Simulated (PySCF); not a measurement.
# BSiH5 (SMILES B[SiH3]) at 6 levels

We compute a comparison of 6 runs (MP2/STO-3G, CCSDT(Q)/STO-3G, CCSDT/STO-3G, QCISD(T)/STO-3G, CISD/STO-3G, FCI/STO-3G) of BSiH5. Input form: a Python script.

The calculation is run with PySCF 2.14.0.

3 further runs of the same task are left out: 3 set aside as unsound or not needed.

## (1) The structure to begin with

BSiH5 has 7 atoms, charge 0, and is taken as a singlet. As SMILES, `B[SiH3]`. Geometry: relaxed at PBE0-D4/def2-TZVP.

Bond lengths: B1–Si2 2.010 Å, B1–H3 1.196 Å, B1–H4 1.195 Å, Si2–H5 1.492 Å, Si2–H6 1.492 Å, Si2–H7 1.487 Å. Angles: B1–Si2–H5 108.8°, B1–Si2–H6 108.8°, B1–Si2–H7 115.1°, Si2–B1–H3 118.9°, Si2–B1–H4 123.6°, H5–Si2–H6 107.3°, H5–Si2–H7 108.3°, H6–Si2–H7 108.3°, H3–B1–H4 117.5°.

## (2) The energy at MP2/STO-3G (run 1)

run.py

```python
from pyscf import gto, scf, mp

mol = gto.M(
    atom='''
B     -0.081636    -2.246884     0.386071
Si     0.168375     1.484002    -0.280624
H     -2.127832    -3.194771     0.548210
H      1.712848    -3.595204     0.633814
H     -1.164071     2.066227    -2.697017
H     -1.178433     2.866148     1.775587
H      2.786401     2.492171    -0.452589
''',
    max_memory=1860,
    charge=0,
    spin=0,
    verbose=3,
    basis='sto-3g',
    unit='bohr',
)

calc0 = scf.RHF(mol)
calc0.conv_tol = 1e-10
calc0.kernel()
if not calc0.converged:
    calc0 = calc0.newton().run(calc0.mo_coeff, calc0.mo_occ)

pt = mp.MP2(calc0, frozen=6).run()
e_tot = pt.e_tot
print(f'total energy: {e_tot:.8f} hartree')
```

Run with:

```bash
$ OMP_NUM_THREADS=1 python run.py
```

What it wrote:

```text
converged SCF energy = -312.842489559739
E(RMP2) = -312.917878645145  E_corr = -0.0753890854064933
E(SCS-RMP2) = -312.930281145618  E_corr = -0.0877915858792844
total energy: -312.91787865 hartree
```

It took 0.82 s on 1 thread of Arm Neoverse V1, shared host; peak memory 0.12 GiB.

## (3) The energy at CCSDT(Q)/STO-3G (run 2)

run.py

```python
# B[SiH3]
from pyscf import gto, scf, cc

molecule = gto.M(
    atom=[
    ('B', (-0.043200, -1.189000, 0.204300)),
    ('Si', (0.089100, 0.785300, -0.148500)),
    ('H', (-1.126000, -1.690600, 0.290100)),
    ('H', (0.906400, -1.902500, 0.335400)),
    ('H', (-0.616000, 1.093400, -1.427200)),
    ('H', (-0.623600, 1.516700, 0.939600)),
    ('H', (1.474500, 1.318800, -0.239500)),
],
    basis='sto-3g',
    spin=0,
    max_memory=1860,
    verbose=3,
)

hf = scf.RHF(molecule)
hf.conv_tol = 1e-10
hf.kernel()
if not hf.converged:
    hf = hf.newton().run(hf.mo_coeff, hf.mo_occ)

mycc = cc.CCSDT(hf, frozen=6)
mycc.kernel()
e_bracket, e_q = mycc.ccsdt_q()
e_tot = mycc.e_tot + e_q
print('E = %.10f Eh' % e_tot)
```

Run with:

```bash
$ OMP_NUM_THREADS=1 python run.py
```

What it wrote:

```text
converged SCF energy = -312.842489578048
_make_eris_incore_RCCSDT

WARN: A large `blksize` is being used, which may cause large memory consumption
      for storing contraction intermediates. If memory is sufficient, consider using
      `pyscf.cc.rccsdt_highm.RCCSDT` instead.

WARN: A large `blksize_oovv` is being used, which may cause large memory consumption
      for storing contraction intermediates. If memory is sufficient, consider using
      `pyscf.cc.rccsdt_highm.RCCSDT` instead.

WARN: A large `blksize_oooo` is being used, which may cause large memory consumption
      for storing contraction intermediates. If memory is sufficient, consider using
      `pyscf.cc.rccsdt_highm.RCCSDT` instead.

RCCSDT converged
E(RCCSDT) = -312.9533800918181   E_corr = -0.1108905137701005
E_corr(same-spin) = -0.00297377340506691
E_corr(oppo-spin) = -0.107916740365034
_make_eris_incore_RCCSDT
E = -312.9534079241 Eh
```

It took 1.6 s on 1 thread of Arm Neoverse V1, shared host; peak memory 0.11 GiB.

Runs 3 to 5 aren't shown in full; the table further down has their settings and results.

## (4) The energy at FCI/STO-3G (run 6)

job.py

```python
from pyscf import gto, mcscf
from pyscf import fci

mol = gto.M(
    atom='''
B   -0.043200  -1.189000   0.204300
Si   0.089100   0.785300  -0.148500
H   -1.126000  -1.690600   0.290100
H    0.906400  -1.902500   0.335400
H   -0.616000   1.093400  -1.427200
H   -0.623600   1.516700   0.939600
H    1.474500   1.318800  -0.239500
''',
    spin=0,
    verbose=4,
    basis='sto-3g',
    max_memory=1860,
)

calc0 = mol.RHF()
calc0.conv_tol = 1e-10
calc0.kernel()
if not calc0.converged:
    calc0 = calc0.newton().run(calc0.mo_coeff, calc0.mo_occ)

cas = mcscf.CASCI(calc0, calc0.mo_coeff.shape[-1] - 6, (mol.nelec[0] - 6, mol.nelec[1] - 6))  # full CI above the frozen core
cas.fcisolver = fci.direct_spin0.FCI(mol)  # even spin states alone
cas.kernel()
print('<S^2> = %.4f' % cas.fcisolver.spin_square(cas.ci, cas.ncas, cas.nelecas)[0])
etot = cas.e_tot
print('E = %.10f Eh' % etot)
```

Run with:

```bash
$ OMP_NUM_THREADS=1 python job.py
```

What it wrote:

```text
PySCF version 2.14.0

[INPUT] num. atoms = 7
[INPUT] num. electrons = 24
[INPUT] charge = 0
[INPUT] spin (= nelec alpha-beta = 2S) = 0
[INPUT] symmetry False subgroup None
[INPUT] Mole.unit = angstrom
[INPUT] Symbol           X                Y                Z      unit          X                Y                Z       unit  Magmom
[INPUT]  1 B     -0.043200000000  -1.189000000000   0.204300000000 AA   -0.081636168581  -2.246884362108   0.386071047249 Bohr   0.0
[INPUT]  2 Si     0.089100000000   0.785300000000  -0.148500000000 AA    0.168374597699   1.484001925621  -0.280624329498 Bohr   0.0
[INPUT]  3 H     -1.126000000000  -1.690600000000   0.290100000000 AA   -2.127831616260  -3.194770986190   0.548209548736 Bohr   0.0
[INPUT]  4 H      0.906400000000  -1.902500000000   0.335400000000 AA    1.712847759306  -3.595203951985   0.633814142179 Bohr   0.0
[INPUT]  5 H     -0.616000000000   1.093400000000  -1.427200000000 AA   -1.164071292732   2.066226544599  -2.697017124979 Bohr   0.0
[INPUT]  6 H     -0.623600000000   1.516700000000   0.939600000000 AA   -1.178433211279   2.866147613128   1.775586666641 Bohr   0.0
[INPUT]  7 H      1.474500000000   1.318800000000  -0.239500000000 AA    2.786401170671   2.492170813076  -0.452589406833 Bohr   0.0

nuclear repulsion = 47.5644489591819
number of shells = 13
number of NR pGTOs = 57
number of NR cGTOs = 19
basis = sto-3g
ecp = {}

******** <class 'pyscf.scf.hf.RHF'> ********
method = RHF
initial guess = minao
damping factor = 0
level_shift factor = 0
DIIS = <class 'pyscf.scf.diis.CDIIS'>
diis_start_cycle = 1
diis_space = 8
diis_damp = 0
SCF conv_tol = 1e-10
SCF conv_tol_grad = None
SCF max_cycles = 50
direct_scf = True
direct_scf_tol = 1e-13
Set gradient conv threshold to 1e-05
Initial guess from minao.
init E= -312.27241414281
  HOMO = -0.238927565765069  LUMO = 0.0917887559580349  gap/eV = 8.99925
cycle= 1 E= -312.822873114393  delta_E= -0.55  |g|= 0.185  |ddm|= 2.55
  HOMO = -0.357963154221808  LUMO = 0.201812584515621  gap/eV = 15.23227
cycle= 2 E= -312.84121161161  delta_E= -0.0183  |g|= 0.0464  |ddm|= 0.362
  HOMO = -0.348666421135665  LUMO = 0.236121055672964  gap/eV = 15.91288
cycle= 3 E= -312.842466946839  delta_E= -0.00126  |g|= 0.00602  |ddm|= 0.106
  HOMO = -0.352223318115513  LUMO = 0.230408970910292  gap/eV = 15.85423
cycle= 4 E= -312.842489350187  delta_E= -2.24e-05  |g|= 0.000548  |ddm|= 0.0149
  HOMO = -0.352318288312218  LUMO = 0.230489907394814  gap/eV = 15.85902
cycle= 5 E= -312.842489571607  delta_E= -2.21e-07  |g|= 8.64e-05  |ddm|= 0.00125
  HOMO = -0.352293535917058  LUMO = 0.230541797640905  gap/eV = 15.85976
cycle= 6 E= -312.842489577918  delta_E= -6.31e-09  |g|= 1.28e-05  |ddm|= 0.000226
  HOMO = -0.35229579292167  LUMO = 0.230544799492656  gap/eV = 15.85990
cycle= 7 E= -312.842489578048  delta_E= -1.3e-10  |g|= 1.14e-06  |ddm|= 3.39e-05
  HOMO = -0.352295554898097  LUMO = 0.23054481768332  gap/eV = 15.85989
cycle= 8 E= -312.842489578048  delta_E= -1.14e-13  |g|= 9.42e-08  |ddm|= 2.87e-06
  HOMO = -0.352295564855595  LUMO = 0.230544833683859  gap/eV = 15.85990
Extra cycle  E= -312.842489578048  delta_E= -1.14e-13  |g|= 2.36e-08  |ddm|= 1.77e-07
converged SCF energy = -312.842489578048

******** <class 'pyscf.mcscf.casci.CASCI'> ********
CAS (6e+6e, 13o), ncore = 6, nvir = 0
natorb = False
canonicalization = True
sorting_mo_energy = False
******** <class 'pyscf.fci.direct_spin0.FCISolver'> ********
max. cycles = 100
conv_tol = 1e-10
davidson only = False
linear dependence = 1e-14
level shift = 0.001
max iter space = 12
nroots = 1
pspace_size = 400
spin = None
Density matrix diagonal elements [1.98191216 1.97739111 1.9762857  1.9662434  1.96845623 1.96816375
 0.01583185 0.03084674 0.02858058 0.0239284  0.02355055 0.02015021
 0.01865932]
CASCI converged
CASCI E = -312.953420087878  E(CI) = -24.2578617975461  S^2 = 0.0000000
<S^2> = 0.0000
E = -312.9534200879 Eh
```

It took 45 s on 1 thread of Arm Neoverse V1, shared host; peak memory 0.76 GiB.

## (5) The series

| run | level | energy (Eh) | dipole moment (D) of the reference | HOMO energy (eV) | LUMO energy (eV) | wall time |
| --- | --- | --- | --- | --- | --- | --- |
| 1 | MP2/STO-3G | -312.917879 | 0.21 | -9.59 | 6.27 | 0.82 s |
| 2 | CCSDT(Q)/STO-3G | -312.953408 | 0.21 | -9.59 | 6.27 | 1.6 s |
| 3 | CCSDT/STO-3G | -312.953380 | 0.21 | -9.59 | 6.27 | 1.1 s |
| 4 | QCISD(T)/STO-3G | -312.953060 | 0.21 | -9.59 | 6.27 | 0.81 s |
| 5 | CISD/STO-3G | -312.946288 | 0.21 | -9.59 | 6.27 | 0.72 s |
| 6 | FCI/STO-3G | -312.953420 | 0.21 | -9.59 | 6.27 | 45 s |

## (6) What came out

| quantity | value |
| --- | --- |
| run 6: total energy | -312.95342 Eh |
| run 6: dipole moment (Hartree–Fock density) | 0.21 D |
| run 6: HOMO energy (Hartree–Fock orbitals) | -9.59 eV |
| run 6: LUMO energy (Hartree–Fock orbitals) | 6.27 eV |
| run 6: HOMO–LUMO gap (Hartree–Fock orbitals) | 15.86 eV |
| run 6: correlation energy (6 core orbitals frozen) | -110.9 mEh |

**Reading.** Against full CI in this basis: MP2 +35.5 mEh; CCSDT(Q) +0.0 mEh; CCSDT +0.0 mEh; QCISD(T) +0.4 mEh; CISD +7.1 mEh. In runs 1, 2, 3, 4, 5, 6 the basis is minimal, so the values are rough. All runs together took 50 s, the longest 45 s.
